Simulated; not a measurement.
Two structures of C3H9N, singlet, reached by relaxing down either side of one saddle point (PBE0-D4/def2-TZVP). Energies are electronic, without zero-point energy. Computed with an electronic-structure code (basis: def2-TZVPP and def2-QZVPP); correlated methods freeze the cores. Extrapolation: Hartree–Fock as exp(−7.88 √X), correlation as X^−2.97. First:

```tsv
atom	x (Å)	y (Å)	z (Å)
N1	-0.5269	-1.3467	0.4014
C2	-0.3557	0.0522	0.0262
C3	0.2600	0.1160	-1.3591
H4	-1.3163	0.5949	-0.0060
C5	0.5268	0.7312	1.0568
H6	0.0777	0.6845	2.0531
H7	0.6793	1.7841	0.8087
H8	1.5003	0.2362	1.1017
H9	-1.1333	-1.8202	-0.2574
H10	-0.9638	-1.4198	1.3123
H11	0.4034	1.1515	-1.6761
H12	1.2289	-0.3900	-1.3632
H13	-0.3803	-0.3739	-2.0983
```

Second:

```xyz
13
angstrom
N -0.5750 -2.2153 0.5654
C -0.2478 1.1415 -0.1070
C 0.1697 0.6094 -1.4332
H -1.3147 1.3147 0.0236
C 0.5672 1.3995 0.9080
H 0.1961 1.7822 1.8518
H 1.6391 1.2445 0.8260
H -0.2682 -1.2963 0.8666
H 0.2377 -2.8193 0.5751
H -1.2115 -2.5641 1.2715
H -0.1497 1.2762 -2.2400
H 1.2536 0.4911 -1.4931
H -0.2966 -0.3640 -1.6145
```

**Question.** Which bonds change from the first to the second?

**Answer.** C₃H₉N (CC(C)N) → C₃H₆ (C=CC) + NH₃; bonds formed: N1–H8; bonds broken: N1–C2, C5–H8.

**Question.** Give the saddle point's structure and its height above each. (An estimate is asked for; the value comes from the calculation.)

**Answer.** The calculation gives: 306.3 kJ/mol above the first and 243.0 kJ/mol above the second (CCSD(T) at an estimated basis limit (MP2 extrapolated from triple and quadruple zeta, plus CCSD(T) − MP2 in triple zeta)).
```
13
angstrom
N -0.3445 -1.2402 0.5786
C -0.3568 0.2588 0.0668
C 0.1402 0.2463 -1.3616
H -1.4149 0.5476 0.1064
C 0.5670 0.8699 1.0500
H 0.0755 1.3881 1.8740
H 1.3440 1.4881 0.6025
H 0.5448 -0.9214 1.1731
H -0.2625 -1.9814 -0.1203
H -1.1251 -1.4398 1.1997
H 0.0952 1.2600 -1.7614
H 1.1855 -0.0743 -1.3902
H -0.4485 -0.4019 -2.0175
```

The T1 diagnostic stays at or below 0.013.

For scale, one of the runs: CCSD(T)/def2-TZVPP, 250 basis functions, launched by `dft run in.yaml --threads 4 --pin off --events-out ev --progress --plain --max-ram 9574MiB`. The run took 89 s on 4 CPU threads of an Arm Neoverse V2 (shared host), with 5.6 GiB of host memory at its peak.
